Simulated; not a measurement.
Band gap of rock-salt CaO at several levels of theory

No measured gap is used here.

revPBE and r²SCAN+rVV10 are each at their own relaxed cell (revPBE 14.48, r²SCAN+rVV10 13.65 Å³/atom), HSE06 and G0W0@PBEsol at measured cells.

Q: Put these levels in order of the band gap that they give for rock-salt CaO, smallest first: G0W0@PBEsol, HSE06, revPBE, r²SCAN+rVV10.

A: revPBE (3.74 eV), r²SCAN+rVV10 (4.16 eV), HSE06 (5.31 eV), G0W0@PBEsol (6.20 eV)

Computed values are for a static lattice.  Cutoffs and k meshes differ between the levels. The program's density-functional and Hartree–Fock values are scalar-relativistic unless marked +SOC, with PAW data made under PBE.
